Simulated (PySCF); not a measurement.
CH6Si, charge -1, doublet, at the geometry of the source list (a state made from the parent by changing its charge; the spin is typed, not shown lowest) (in this run its highest filled SCF level lies above zero, so its values depend strongly on the basis, on diffuse functions most of all); CCSD(T)/def2-SV(P) (PySCF).

The PySCF input:
```python
from pyscf import gto, scf, cc

mol = gto.M(
    atom='''
Si   -0.906000    0.103500   -0.020300
C     0.976300   -0.111500    0.021900
H    -1.479500   -0.798500   -1.021500
H    -1.232900    1.488000   -0.368400
H    -1.464500   -0.212300    1.296200
H     1.252000   -1.131000    0.278000
H     1.432800    0.545900    0.757000
H     1.421800    0.115900   -0.942800
''',
    basis='def2-sv(p)',
    charge=-1,
    spin=1,
    verbose=4,
)

mf = scf.UHF(mol)
mf.kernel()

mycc = cc.CCSD(mf)
mycc.direct = True
mycc.kernel()
et = mycc.ccsd_t()
print('E(CCSD(T)) = %.10f' % (mycc.e_tot + et))
```

What the program printed (banner, timings and long lists left out):

```
PySCF version 2.14.0

[INPUT] verbose = 4
[INPUT] num. atoms = 8
[INPUT] num. electrons = 27
[INPUT] charge = -1
[INPUT] spin (= nelec alpha-beta = 2S) = 1
[INPUT] symmetry False subgroup None
[INPUT] Mole.unit = angstrom
[INPUT] Symbol           X                Y                Z      unit          X                Y                Z       unit  Magmom
[INPUT]  1 Si    -0.906000000000   0.103500000000  -0.020300000000 AA   -1.712091868856   0.195586653892  -0.038361440329 Bohr   0.0
[INPUT]  2 C      0.976300000000  -0.111500000000   0.021900000000 AA    1.844939615413  -0.210704462889   0.041385002128 Bohr   0.0
[INPUT]  3 H     -1.479500000000  -0.798500000000  -1.021500000000 AA   -2.795849801294  -1.508946310465  -1.930355236243 Bohr   0.0
[INPUT]  4 H     -1.232900000000   1.488000000000  -0.368400000000 AA   -2.329843338976   2.811912473353  -0.696175104290 Bohr   0.0
[INPUT]  5 H     -1.464500000000  -0.212300000000   1.296200000000 AA   -2.767503909426  -0.401188856245   2.449463002661 Bohr   0.0
[INPUT]  6 H      1.252000000000  -1.131000000000   0.278000000000 AA    2.365937107955  -2.137280246883   0.525343862629 Bohr   0.0
[INPUT]  7 H      1.432800000000   0.545900000000   0.757000000000 AA    2.707599591277   1.031601491400   1.430522676296 Bohr   0.0
[INPUT]  8 H      1.421800000000   0.115900000000  -0.942800000000 AA    2.686812603907   0.219019257837  -1.781633790240 Bohr   0.0

nuclear repulsion = 62.7766899594957
number of shells = 26
number of NR pGTOs = 84
number of NR cGTOs = 44
basis = def2-sv(p)
ecp = {}

******** <class 'pyscf.scf.uhf.UHF'> ********
method = UHF
initial guess = minao
damping factor = 0
level_shift factor = 0
DIIS = <class 'pyscf.scf.diis.CDIIS'>
diis_start_cycle = 1
diis_space = 8
diis_damp = 0
SCF conv_tol = 1e-09
SCF conv_tol_grad = None
SCF max_cycles = 50
direct_scf = True
direct_scf_tol = 1e-13
number electrons alpha = 14  beta = 13
Set gradient conv threshold to 3.16228e-05
init E= -329.963888620703

cycle= 1 E= -329.982830344209  delta_E= -0.0189  |g|= 0.162  |ddm|= 8.63
cycle= 2 E= -330.005475035408  delta_E= -0.0226  |g|= 0.0573  |ddm|= 1.58
cycle= 3 E= -330.008148460213  delta_E= -0.00267  |g|= 0.0235  |ddm|= 0.276
cycle= 4 E= -330.008746227398  delta_E= -0.000598  |g|= 0.00608  |ddm|= 0.21
cycle= 5 E= -330.00887317116  delta_E= -0.000127  |g|= 0.00383  |ddm|= 0.199
cycle= 6 E= -330.008973653581  delta_E= -0.0001  |g|= 0.00221  |ddm|= 0.297
cycle= 7 E= -330.009017610917  delta_E= -4.4e-05  |g|= 0.000983  |ddm|= 0.28
cycle= 8 E= -330.009027167153  delta_E= -9.56e-06  |g|= 0.000424  |ddm|= 0.145
cycle= 9 E= -330.00902887147  delta_E= -1.7e-06  |g|= 0.000127  |ddm|= 0.0704
cycle= 10 E= -330.00902895484  delta_E= -8.34e-08  |g|= 4.09e-05  |ddm|= 0.01
cycle= 11 E= -330.00902896105  delta_E= -6.21e-09  |g|= 1.73e-05  |ddm|= 0.00245
cycle= 12 E= -330.009028962006  delta_E= -9.55e-10  |g|= 6.49e-06  |ddm|= 0.000686
Extra cycle  E= -330.00902896208  delta_E= -7.42e-11  |g|= 4.32e-06  |ddm|= 5.9e-05
converged SCF energy = -330.00902896208  <S^2> = 0.75796867  2S+1 = 2.0079529

******** <class 'pyscf.cc.uccsd.UCCSD'> ********
CC2 = 0
CCSD nocc = (np.int64(14), np.int64(13)), nmo = (44, 44)
max_cycle = 50
direct = 1
conv_tol = 1e-07
conv_tol_normt = 1e-06
diis_space = 6
diis_start_cycle = 0
diis_start_energy_diff = 1e+09
Init t2, MP2 energy = -0.237222090719145
Init E_corr(UCCSD) = -0.237222090740693
cycle = 1  E_corr(UCCSD) = -0.261852954738902  dE = -0.024630864  norm(t1,t2) = 0.0756422
cycle = 2  E_corr(UCCSD) = -0.270359754554986  dE = -0.00850679982  norm(t1,t2) = 0.0284702
cycle = 3  E_corr(UCCSD) = -0.274575785581584  dE = -0.00421603103  norm(t1,t2) = 0.0157704
cycle = 4  E_corr(UCCSD) = -0.274662146639049  dE = -8.63610575e-05  norm(t1,t2) = 0.00645435
cycle = 5  E_corr(UCCSD) = -0.274414594745098  dE = 0.000247551894  norm(t1,t2) = 0.00362712
cycle = 6  E_corr(UCCSD) = -0.274464251989574  dE = -4.96572445e-05  norm(t1,t2) = 0.00117824
cycle = 7  E_corr(UCCSD) = -0.274467840727591  dE = -3.58873802e-06  norm(t1,t2) = 0.000287302
cycle = 8  E_corr(UCCSD) = -0.274465371568304  dE = 2.46915929e-06  norm(t1,t2) = 8.82165e-05
cycle = 9  E_corr(UCCSD) = -0.274465004866554  dE = 3.6670175e-07  norm(t1,t2) = 3.22842e-05
cycle = 10  E_corr(UCCSD) = -0.274464452604116  dE = 5.52262438e-07  norm(t1,t2) = 1.07015e-05
cycle = 11  E_corr(UCCSD) = -0.274464340690572  dE = 1.11913544e-07  norm(t1,t2) = 3.45352e-06
cycle = 12  E_corr(UCCSD) = -0.274464261884789  dE = 7.88057829e-08  norm(t1,t2) = 1.61466e-06
cycle = 13  E_corr(UCCSD) = -0.274464247801548  dE = 1.40832416e-08  norm(t1,t2) = 7.97575e-07
UCCSD converged
E(UCCSD) = -330.2834932098813  E_corr = -0.2744642478015477
UCCSD(T) correction = -0.00764766656105595
E(CCSD(T)) = -330.2911408764
```
